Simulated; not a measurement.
**Molecular dynamics of BFH5P**

Input file:

```yaml
crystal:
  periodic: [false, false, false]
  atoms:
    - { symbol: B, position_ang: [0.111551, -0.293119, 0.210006] }
    - { symbol: H, position_ang: [-0.272652, 0.369313, 1.280469] }
    - { symbol: H, position_ang: [1.25032, 0.066073, 0.066175] }
    - { symbol: F, position_ang: [-0.813524, -0.2232, -0.77929] }
    - { symbol: P, position_ang: [0.390535, -2.362102, 0.93873] }
    - { symbol: H, position_ang: [-0.820611, -2.769659, 0.306537] }
    - { symbol: H, position_ang: [1.17886, -2.503555, -0.237041] }
    - { symbol: H, position_ang: [-0.240079, -0.706147, 1.391714] }
basis:
  gaussian: { orbitals: def2-SVP }
hamiltonian:
  xc: b3lyp
  dispersion: d4
md:
  timestep: 0.5
  n_steps: 200
  ensemble: nve
  temperature: 300.0
  initial_velocities: maxwell_boltzmann
  seed: 4229
```

Command:

```bash
$ dft run input.yaml --threads 1 --pin off --max-ram 2048MiB --backend cpu --events-out ev --progress --plain --runs-dir out
```

It starts at the highest image of a converged band, a first-order saddle point between two minima.

Output, in part (step lines, the closing report, with atoms numbered from 0):

```
md step     0: t =     0.00 fs  T =   300.0 K  F+E_penalty+E_count = -12758.03514407 eV  E_kin = 0.232668 eV  conserved = -12757.80247607 eV  (24 SCF iters)
[... lines left out ...]
Total energy: -12759.04369333 eV, -468.8862073396 hartree
Atom 0 at    -0.500039     1.625273    -0.594772 Å, force    -0.798745    -1.206082    -0.281575 eV/Å
Atom 1 at    -1.531922     2.005416    -0.118478 Å, force    -0.066026     0.247246     0.250154 eV/Å
Atom 2 at     0.360845     2.325897    -1.002234 Å, force     0.570377     0.214295    -0.074544 eV/Å
Atom 3 at    -0.424233     0.301057    -0.764903 Å, force     0.299383     0.730559     0.117979 eV/Å
Atom 4 at     0.376560    -3.334285     1.158424 Å, force    -0.011135    -1.531679    -1.200855 eV/Å
Atom 5 at     1.716975    -3.762692     1.439108 Å, force    -0.090398     0.056967    -0.017459 eV/Å
Atom 6 at    -0.203071    -4.352002     2.010314 Å, force     0.130998     0.395666    -0.073845 eV/Å
Atom 7 at     0.404020    -2.341626     2.087845 Å, force    -0.034454     1.093028     1.280146 eV/Å
Dipole moment:     0.066346     0.134287     0.186927 e Å
```

The steps, from the saved trajectory:

```
time (fs)  T (K)  potential energy less start (eV)  conserved less start (meV/atom)
        0    300                             0.000                             0.00
        3    222                             0.061                             0.09
        6    272                             0.022                             0.07
        9    432                            -0.102                             0.03
       12    527                            -0.175                             0.05
       15    673                            -0.289                             0.04
       18    831                            -0.412                             0.01
       21    877                            -0.447                             0.07
       24   1066                            -0.593                             0.06
       27   1305                            -0.780                            -0.03
       30   1315                            -0.787                             0.08
       33   1427                            -0.874                            -0.01
       36   1398                            -0.851                             0.09
       39   1549                            -0.968                             0.02
       42   1612                            -1.017                             0.02
       45   1605                            -1.012                             0.05
       48   1644                            -1.042                             0.02
       51   1618                            -1.022                             0.07
       54   1702                            -1.087                             0.01
       57   1650                            -1.047                             0.07
       60   1701                            -1.087                             0.00
       63   1672                            -1.064                             0.05
       66   1624                            -1.026                             0.06
       69   1658                            -1.053                             0.01
       72   1619                            -1.022                             0.08
       75   1694                            -1.081                             0.00
       78   1635                            -1.035                             0.05
       81   1597                            -1.006                             0.07
       84   1632                            -1.033                             0.01
       87   1605                            -1.012                             0.07
       90   1661                            -1.056                            -0.01
       93   1550                            -0.969                             0.08
       96   1591                            -1.001                             0.04
       99   1626                            -1.028                             0.02
```

The run went to its last step. The conserved energy stayed within 0.1 meV per atom of its start (net change 0.077 meV per atom), so the integration is sound. The kinetic energy rose, since the run started high on the potential surface and went downhill. It ends in pieces (BFH2 + H3P), so much of that is their flight and rotation, not heat. A run of 0.1 ps of so small a system gives no equilibrium averages. The orbitals stay closed-shell, which can raise the energy where a bond breaks towards radicals; this wasn't checked here.

Between its relaxed ends the band would form B1–P5, H2–H8 and break B1–H2, P5–H8. These pairs go: B1–P5 2.21 → 5.33 Å, H2–H8 1.08 → 5.25 Å, B1–H2 1.32 → 1.20 Å, P5–H8 1.83 → 1.36 Å. In the last frame they stand as before the step (other bonds may differ from the relaxed reactants and products). Also parted: B1–H8 1.30 → 4.87 Å. It ends as BFH2 + H3P. Pairs count as bonded within 1.25 times the sum of covalent radii (0.12 Å more for H–H).

Last frame:

```xyz
8
Properties=species:S:1:pos:R:3
B -0.500 1.625 -0.595
H -1.532 2.005 -0.118
H 0.361 2.326 -1.002
F -0.424 0.301 -0.765
P 0.377 -3.334 1.158
H 1.717 -3.763 1.439
H -0.203 -4.352 2.010
H 0.404 -2.342 2.088
```

Time of the run: 6.5 min on 1 thread of Arm Neoverse V1, with other jobs on the host, peak memory 0.12 GiB.
